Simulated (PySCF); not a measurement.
A simulated first-order isotropic EPR spectrum at 34.015 GHz has these lines.

Lines, field (mT) (relative intensity): 1207.76 (1), 1207.99 (1), 1208.58 (1), 1208.82 (1), 1209.41 (1), 1209.64 (1), 1217.16 (1), 1217.40 (1), 1217.99 (1), 1218.22 (1), 1218.81 (1), 1219.05 (1)

Task: What is g?

Result: The pattern is symmetric about 1213.40 mT, so g = hν/(μB·B0) = 34015/(13.99624 × 1213.40) = 2.0029, a shift of +0.6 × 10⁻³ from the free-electron value.

Task: Which couplings and how many nuclei make this pattern?

Result: The first two lines at either end are about 0.24 mT apart, which is the smallest coupling, and their intensity ratio 1:1 counts the nuclei that share it. In full: a 1:1 doublet of 9.41 mT (264 MHz), from 1 nucleus of spin 1/2; a 1:1:1 triplet of 0.83 mT (23 MHz), from 1 nucleus of spin 1; a 1:1 doublet of 0.24 mT (7 MHz), from 1 nucleus of spin 1/2. Check: Σ 2nI·a is the distance from the first to the last line, 11.29 mT.

Task: The radical has the formula C3H2N. Propose a structure, and say which nuclei carry the couplings.

Result: The pattern alone needn't single out one isomer; the structure behind this simulation is `C#CC=[N]` [radical], numbered [CH:1]#[C:2][CH:3]=[N:4] (hydrogens: H5 on C1; H6 on C3). 9.41 mT: 1H at H6 (2 bonds from N4, on C3 of spin population -0.17; computed sign +); 0.83 mT: 14N at N4 (largest spin population; computed sign +); 0.24 mT: 1H at H5 (4 bonds from N4; computed sign +). The largest Mulliken spin populations are on N4 (+0.99), C3 (-0.17), H6 (+0.12) and C2 (+0.11). No atom but N4 exceeds +0.15.

The calculation used UKS B3LYP, pcH-1 on C H N, non-relativistic, mean-field spin-orbit, GIAO in PySCF. Geometry: GFN2-xTB; no solvent, vibrations or thermal averaging. Couplings are sensitive to structure, and on GFN2-xTB geometries they can be far from those on DFT ones.

Rare isotopes and splittings under 0.04 mT were left out of the simulation.

Time and hardware: the PySCF run behind this (6 atoms in its input) needed 20 s (wall time) on one thread of Arm Neoverse V2, with a peak memory of 0.35 GiB. The host was shared with other jobs, which can slow a run.
